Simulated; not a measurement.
in.yaml

```yaml
crystal:
  periodic: [false, false, false]
  atoms:
    - {symbol: P, position_ang: [0.000410, 0.075491, 1.482258]}
    - {symbol: P, position_ang: [-0.001097, -0.100946, -1.530751]}
    - {symbol: H, position_ang: [0.001413, 0.336220, 2.890757]}
    - {symbol: H, position_ang: [-0.002702, -1.330867, 1.673933]}
    - {symbol: H, position_ang: [1.033146, 0.875712, -1.536829]}
    - {symbol: H, position_ang: [-1.010723, 0.901145, -1.537658]}
basis:
  gaussian: {orbitals: STO-3G}
magnetization: {spin_polarized: false, initial_magnetization: 2}
correlation: {method: fic_mrcisd_q, electrons: outside_noble_gas, active_space: {window: {electrons: 6, orbitals: 4}}}
```

```sh
$ dft run in.yaml --threads 1 --pin off --events-out ev --progress --plain --max-ram 2393MiB
```

(1) Roughly how long does this take on 1 thread of Intel Xeon, shared host, and how much host memory?

```
240 factors; integrals over basis functions are off by at most 1.5e-5 eV
mean field evaluation 1: about -18395.8720 eV, gradient 5.2e0 eV
mean field evaluation 2: about -18395.9049 eV, gradient 5.2e0 eV
mean field evaluation 4: about -18396.2163 eV, gradient 2.6e-1 eV
mean field evaluation 8: about -18396.2166 eV, gradient 1.8e-6 eV
mean field -18396.21663187 eV, -676.0484918177 hartree, gradient 5.0e-6 eV, S^2 2.000000; 0 other end points of the search recorded, 0 dependent functions left out
reference -18396.21663187 eV, -676.0484918177 hartree; 18, 16 occupied and 4, 6 virtual orbitals, 240 factors
state -18396.21710925 eV, -676.0485093611 hartree
contracted CI cycle   1: correlation 0.00000000 eV, 0.0000000000 hartree, residual 9.21e0 eV
contracted CI cycle   2: correlation -2.28233494 eV, -0.0838742620 hartree, residual 1.61e0 eV
contracted CI cycle   3: correlation -2.35770412 eV, -0.0866440281 hartree, residual 3.56e-1 eV
contracted CI cycle   4: correlation -2.36116407 eV, -0.0867711790 hartree, residual 8.94e-2 eV
contracted CI cycle   5: correlation -2.36139780 eV, -0.0867797684 hartree, residual 2.65e-2 eV
contracted CI cycle   6: correlation -2.36141549 eV, -0.0867804188 hartree, residual 7.45e-3 eV
contracted CI cycle   7: correlation -2.36141694 eV, -0.0867804719 hartree, residual 2.15e-3 eV
contracted CI cycle   8: correlation -2.36141706 eV, -0.0867804763 hartree, residual 6.13e-4 eV
state -18396.21710925 eV, -676.0485093611 hartree; corrected -18398.74496359 eV, -676.1414062947 hartree
WARN: 2 active orbitals are nearly empty or full. The corrections depend on them more than the energy does, and are more stable in an active space without them
Total energy: -18398.74496359 eV, -676.1414062947 hartree
```

Natural occupations: 2.0000 2.0000 1.0000 1.0000.

Answers

(1) 1.2 s wall and 0.09 GiB.
